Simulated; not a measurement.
C3H7N can be A, `C=CCN`, or B, `C1CNC1`.

Computed with an electronic-structure code on PBE0-D4/def2-TZVP structures; ΔE is electronic, products minus reactants. CCSD(T)/CBS is the MP2 limit (def2-TZVPP, def2-QZVPP) plus CCSD(T) − MP2 in def2-TZVPP, frozen cores. DFT in def2-TZVPP. B3LYP here is the variant with VWN-RPA as its local correlation; programs differ in this. One conformer a species, not always the lowest.

**Question.** Which is lower in electronic energy at CCSD(T)/CBS, and by how much? (Best estimate.)

**Answer.** The calculation gave: A, by 8.2 kcal/mol.

**Question.** Give E(B) − E(A) in kcal/mol with B3LYP, PBE0-D4, BLYP-D4, PBE-D4, CCSD(T)/def2-TZVPP, CCSD/def2-TZVPP, HF/def2-TZVPP. (An estimate is asked.)

**Answer.** Computed: B3LYP 10.0, PBE0-D4 4.2, BLYP-D4 11.2, PBE-D4 5.7, CCSD(T)/def2-TZVPP 7.5, CCSD/def2-TZVPP 7.3, HF/def2-TZVPP 10.4. None reverses the order clearly.

**Question.** Does the order hold for the free energy at 298.15 K (harmonic terms from PBE0-D4)? (An estimate is asked.)

**Answer.** The program gave: Yes: G(B) − G(A) = +10.7 kcal/mol, for one conformer each.

Largest T1 diagnostic: 0.010.

Leaving LDA and LC-ωPBE aside and taking each functional with its dispersion term where it has one, the values, not all of them listed here, spread over 7.4 kcal/mol, from PBE-QIDH to BLYP-D4. LDA lies −4.0 kcal/mol from PBE without D4. From r2SCAN to r2SCAN0 (25 % exact exchange), in def2-TZVPP and without D4, E(B) − E(A) moves by −1.5 kcal/mol.

Wall-clock times of runs on species here (11 atoms): BLYP-D4/def2-TZVPP single point (2 runs), 1.5 to 1.6 s each on 2 to 4 threads; LC-wPBE/def2-TZVPP single point, 1.9 s on 4 threads; MP2/def2-QZVPP single point (2 runs), 16 s each on 2 to 4 threads; PBE0-D4/def2-TZVP vibrational analysis (2 runs), 46 to 86 s each on 2 to 4 threads. The processor was Arm Neoverse V1 (where recorded). Some hosts were shared with other jobs. The program was a development build.
